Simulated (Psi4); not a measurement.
**BCl (SMILES [B]Cl): TPSS/cc-pVTZ-F12 (sweep point 2)**

What is the vertical ionisation energy of BCl at TPSS/cc-pVTZ-F12 (sweep point 2)? 

The calculation is run with Psi4 1.11.

### 1 Starting point

BCl has 2 atoms, charge 0, and is taken as a singlet. As SMILES, `[B]Cl`. Geometry: relaxed at PBE0-D4/def2-TZVP.

Bond lengths: B1–Cl2 1.718 Å.

### 2 The energy at TPSS/cc-pVTZ-F12 (sweep point 2)

job.in

```
memory 1.6 GB

molecule {
  B      0.00000000     0.00000000    -0.13163832
  Cl     0.00000000     0.00000000     3.11462770
  units au
  symmetry c1
}

set globals {
  basis                cc-pVTZ-F12
  puream               true
  scf_type             pk
  dft_radial_points    99
  dft_spherical_points 590
}

e, wfn = energy("tpss", return_wfn=True)
print_variables()
```

Run with:

```bash
$ psi4 job.in job.out -n 1
```

job.out:

```text
[...]
  Running in c1 symmetry.
[...]
  Nuclear repulsion =   26.183929313346905
[...]
  Multiplicity = 1
[...]
  Nalpha       = 11
  Nbeta        = 11
[...]
    Number of basis functions: 115
[...]
   @RKS iter   1:  -484.97244982689494   -1.88053e-01   3.38693e-03 ADIIS/DIIS
[...]
   @RKS iter   7:  -485.04315791269391   -3.02248e-07   3.86462e-07 DIIS
[...]
    Orbital Energies [Eh]
    ---------------------
    Doubly Occupied:
       1A   -101.038018     2A     -9.295239     3A     -7.069310
       4A     -7.066763     5A     -7.066763     6A     -6.695766
       7A     -0.830251     8A     -0.473204     9A     -0.359634
      10A     -0.359634    11A     -0.236618
[...]
  @RKS Final Energy:  -485.04315791269391
   => Energetics <=
    Nuclear Repulsion Energy =             26.1839293133469049
    One-Electron Energy =                -719.5125799798690878
    Two-Electron Energy =                 240.5177994318227093
    DFT Exchange-Correlation Energy =     -32.2323066779944440
    Empirical Dispersion Energy =           0.0000000000000000
    VV10 Nonlocal Energy =                  0.0000000000000000
    Total Energy =                       -485.0431579126939141
[...]
 Multipole Moments:
 ------------------------------------------------------------------------------------
     Multipole            Electronic (a.u.)      Nuclear  (a.u.)        Total (a.u.)
 ------------------------------------------------------------------------------------
 L = 1.  Multiply by 2.5417464519 to convert [e a0] to [Debye]
 Dipole X            :         -0.0000000            0.0000000           -0.0000000
 Dipole Y            :         -0.0000001            0.0000000           -0.0000001
 Dipole Z            :         -0.2151137            0.8694190            0.6543053
 Magnitude           :                                                    0.6543053
[...]
```

Wall time 25 s (1 thread of Intel Xeon at 2.70GHz, shared host); peak memory 0.84 GiB.

### 3 The doublet cation, same level

calc.inp

```
memory 1600 MB

molecule {
  1 2
  B      0.00000000     0.00000000    -0.13163832
  Cl     0.00000000     0.00000000     3.11462770
  units au
  symmetry c1
}

set reference uks
set puream true
set scf_type pk
set dft_radial_points 99
set dft_spherical_points 590
set maxiter 100

e, wfn = energy('tpss/cc-pVTZ-F12', return_wfn=True)
```

Run with:

```bash
$ psi4 -n 1 calc.inp calc.out
```

calc.out:

```text
[...]
  Running in c1 symmetry.
[...]
  Nuclear repulsion =   26.183929313346905
[...]
  Multiplicity = 2
[...]
  Nalpha       = 11
  Nbeta        = 10
[...]
    Number of basis functions: 115
[...]
   @UKS iter   1:  -484.65887938778923    1.25517e-01   2.34875e-03 DIIS/ADIIS
[...]
   @UKS iter   8:  -484.67965486314841   -5.73922e-08   3.71241e-07 DIIS
[...]
   @S^2 Observed:                7.587131621E-01
[...]
    Orbital Energies [Eh]
    ---------------------
    Alpha Occupied:
       1A   -101.340670     2A     -9.591895     3A     -7.369978
       4A     -7.362403     5A     -7.362403     6A     -7.088257
       7A     -1.110317     8A     -0.763860     9A     -0.627795
      10A     -0.627795    11A     -0.604189
    Alpha Virtual:
      12A     -0.419113    13A     -0.419113    14A     -0.224585
      15A     -0.173218    16A     -0.119472    17A     -0.119472
      18A     -0.117298    19A     -0.091678    20A     -0.060123
      21A     -0.060123    22A     -0.026020    23A     -0.019843
      24A     -0.019843    25A     -0.001613    26A     -0.001613
[...]
  @UKS Final Energy:  -484.67965486314841
   => Energetics <=
    Nuclear Repulsion Energy =             26.1839293133469049
    One-Electron Energy =                -712.9135131330702961
    Two-Electron Energy =                 233.9957313130741454
    DFT Exchange-Correlation Energy =     -31.9458023564991329
    Empirical Dispersion Energy =           0.0000000000000000
    VV10 Nonlocal Energy =                  0.0000000000000000
    Total Energy =                       -484.6796548631484143
[...]
 Multipole Moments:
 ------------------------------------------------------------------------------------
     Multipole            Electronic (a.u.)      Nuclear  (a.u.)        Total (a.u.)
 ------------------------------------------------------------------------------------
 L = 1.  Multiply by 2.5417464519 to convert [e a0] to [Debye]
 Dipole X            :          0.0000000            0.0000000            0.0000000
 Dipole Y            :          0.0000000            0.0000000            0.0000000
 Dipole Z            :         -2.1287329            0.8694190           -1.2593138
 Magnitude           :                                                    1.2593138
[...]
```

It took 29 s on 1 thread of Intel Xeon at 2.70GHz, shared host; peak memory 0.84 GiB.

### 4 Summary of results

Level: TPSS/cc-pVTZ-F12 (sweep point 2).

| quantity | value |
| --- | --- |
| singlet BCl: total energy | -485.04316 Eh |
| singlet BCl: dipole moment | 1.66 D |
| singlet BCl: HOMO energy | -6.44 eV |
| singlet BCl: LUMO energy | -2.79 eV |
| singlet BCl: HOMO–LUMO gap | 3.65 eV |
| doublet cation: total energy | -484.67965 Eh |
| doublet cation: HOMO energy (highest over α and β) | -16.44 eV |
| doublet cation: LUMO energy (lowest over α and β) | -13.73 eV |
| doublet cation: ⟨S²⟩ | 0.759 |
| vertical ionisation energy (to the doublet cation) | 9.891 eV |

**Reading.** Removing an electron at fixed nuclei costs 9.89 eV (954 kJ/mol). −ε(HOMO) before ionisation, 6.44 eV, is 3.45 eV below this ionisation energy.
